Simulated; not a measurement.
Rock-salt BaSe was calculated with BLYP (PAW).

Settings: plane-wave cutoff 520 eV, 10×10×10 k mesh, Fermi–Dirac smearing 0.01 eV, scalar-relativistic PAW data made under PBE.

Pressure at four volumes; x = ln(V/38.891 Å³). One pressure is withheld.

```json
[
 {"V (Å³/atom)": "36.557", "x": "-0.0619", "P (GPa)": "?"},
 {"V (Å³/atom)": "37.335", "x": "-0.0408", "P (GPa)": "1.430"},
 {"V (Å³/atom)": "38.891", "x": "0.0000", "P (GPa)": "-0.012"},
 {"V (Å³/atom)": "41.224", "x": "0.0583", "P (GPa)": "-1.663"}
]
```

### Question
Pass a parabola P(x) through the three rows shown, estimate the bulk modulus and its pressure derivative near zero pressure, and predict the withheld pressure.

### Answer
Slopes between the rows: (-0.012 − (1.430))/(0.0000 − (-0.0408)) = -35.34 and (-1.663 − (-0.012))/(0.0583 − (0.0000)) = -28.32 GPa. Their difference over the span 0.0991 is c = 7.02/0.0991 = 70.8 GPa, so P(x) = 1.430 + (-35.34)(x − (-0.0408)) + 70.8 (x − (-0.0408))(x − (0.0000)). At the middle row B = −dP/dx = −[-35.34 + 70.8 × 0.0408] = 32.5 GPa, and B′ = dB/dP = 2c/B = 4.4. At x = -0.0619 the parabola gives 2.268 GPa; the run gives 2.279 GPa. The Birch–Murnaghan fit to the energies at all volumes has B0 = 32.3 GPa and B′ = 4.5.

Spin–orbit coupling is not included.

The program is a code for electronic structure.
